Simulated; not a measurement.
## Counterpoise correction, worked out

The pair of H$_{3}$O⁺ (SMILES [OH3+], atoms 1–4) and CO$_{2}$ (SMILES O=C=O, atoms 5–7), both closed shells, in one local arrangement (a lower one may exist), relaxed at PBE0-D4/def2-TZVP:

O1  (0.146, 0.059, -1.545)
H2  (-0.637, 0.385, -2.022)
H3  (0.506, -0.745, -1.958)
H4  (-0.001, -0.031, -0.531)
O5  (0.225, 0.405, 3.107)
C6  (0.002, 0.118, 2.028)
O7  (-0.242, -0.192, 0.922)
(Å)

Basis: def2-TZVPPD; cores frozen in the correlated methods.

CCSD(T) total energies in eV:

| system | geometry | basis functions | energy |
| --- | --- | --- | --- |
| pair | pair | all | -7210.38290 |
| H$_{3}$O⁺ | as in the pair | all (partner as ghosts) | -2084.74460 |
| CO$_{2}$ | as in the pair | all (partner as ghosts) | -5124.90987 |
| H$_{3}$O⁺ | as in the pair | its own | -2084.73321 |
| CO$_{2}$ | as in the pair | its own | -5124.88327 |
| H$_{3}$O⁺ | free (PBE0-D4 minimum) | its own | -2084.79114 |
| CO$_{2}$ | free (PBE0-D4 minimum) | its own | -5124.91566 |

(1) Work out the interaction energy with and without the counterpoise correction, the superposition error, and the binding energy from the relaxed fragments.

The T1 diagnostic stays at or below 0.019.

Answers

(1) Without correction: -7210.38290 − (-2084.73321) − (-5124.88327) = -0.76642 eV.
With correction (each fragment in the whole basis): -7210.38290 − (-2084.74460) − (-5124.90987) = -0.72843 eV = -16.80 kcal/mol.
The superposition error is the difference, 0.03799 eV, 5 % of the uncorrected value: each fragment borrows its partner's functions.
Deformation from the free shapes: 0.05793 eV for H$_{3}$O⁺ and 0.03239 eV for CO$_{2}$.
Binding energy from relaxed fragments: -0.72843 + 0.05793 + 0.03239 = -0.63811 eV = -14.72 kcal/mol (electronic, without zero-point energy; negative means bound). For comparison, the corrected interaction energy by CCSD(T) at an estimated basis limit (MP2 extrapolated from triple and quadruple zeta, plus CCSD(T) − MP2 in triple zeta) is -0.752 eV; triple zeta with the correction binds less.

For scale, one of the runs: CCSD(T)/def2-TZVPPD, 208 basis functions, launched by `dft run in.yaml --threads 4 --pin off --events-out ev --progress --plain --max-ram 9574MiB`. Hardware: 4 CPU threads of an Arm Neoverse V1, shared host. Wall time 39 s; peak host memory 3 GiB.
